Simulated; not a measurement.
# Structure relaxation of BaAl2

The calculation used an electronic-structure code, DFT PBE, scalar-relativistic, plane waves, PAW. Cutoff 420 eV, Γ-centred k mesh, Gaussian smearing, no spin polarisation in the final step.

The start puts BaAl2 on the sites of a reported Ca2As cell (I4/mmm, No. 139), with Ba in place of As, Al in place of Ca, at a guessed volume.

```
CELL_PARAMETERS angstrom
-2.30320 2.30320 7.74036
2.30320 -2.30320 7.74036
2.30320 2.30320 -7.74036
ATOMIC_POSITIONS crystal
Ba 0.13500 0.13500 0.00000
Ba 0.86500 0.86500 0.00000
Al 0.50000 0.00000 0.50000
Al 0.00000 0.50000 0.50000
Al 0.32800 0.32800 0.00000
Al 0.67200 0.67200 0.00000
```

Cell and atoms relax at zero pressure; the relaxation can't lower the symmetry of the start. After a coarse first stage the cell is made exact in the group found at 0.06 Å.

Energies over the elements count from the elements' standard structures at the same level, with no empirical corrections.

Task: What does it relax into?

Result: It keeps I4/mmm (No. 139), but not the shape of the type it started on. Conventional cell: a = 4.489 Å, c = 17.437 Å. Ba has 8 Al at 3.38–3.58 Å; Al on Wyckoff site c (2 atoms of the primitive cell) is coordinated by 4 Al at 2.78 Å, 4 Al at 3.17 Å and 4 Ba at 3.58 Å; Al on Wyckoff site e (2 atoms of the primitive cell) is coordinated by 4 Al at 2.78 Å, 1 Al at 3.27 Å and 4 Ba at 3.38 Å.

```xyz
6
Lattice="-2.2446 2.2446 8.7185 2.2446 -2.2446 8.7185 2.2446 2.2446 -8.7185" Properties=species:S:1:pos:R:3 pbc="T T T"
Ba    0.0000    0.0000    2.7852
Ba    0.0000    0.0000   14.6518
Al    0.0000    2.2446    0.0000
Al    2.2446    0.0000    0.0000
Al    0.0000    0.0000    7.0824
Al    0.0000    0.0000   10.3546
```

Task: What are its volume, energy, density and gap?

Result: The volume per atom is 29.28 Å³. The density is 3.62 g/cm³. The energy over the elements is -0.19 eV/atom and the gap on the 12×12×12 mesh is 0 eV (a metal).

The final run used a 12×12×12 mesh on its 6-atom cell and 0.10 eV smearing. The k mesh leaves about 4 meV/atom of noise in metals. Symmetry constrained the relaxation, so the result can be a saddle point.

Cost: 3 runs of about 2.6 core-minutes in all, on Intel Xeon Platinum 8375C (Ice Lake) (shared hosts).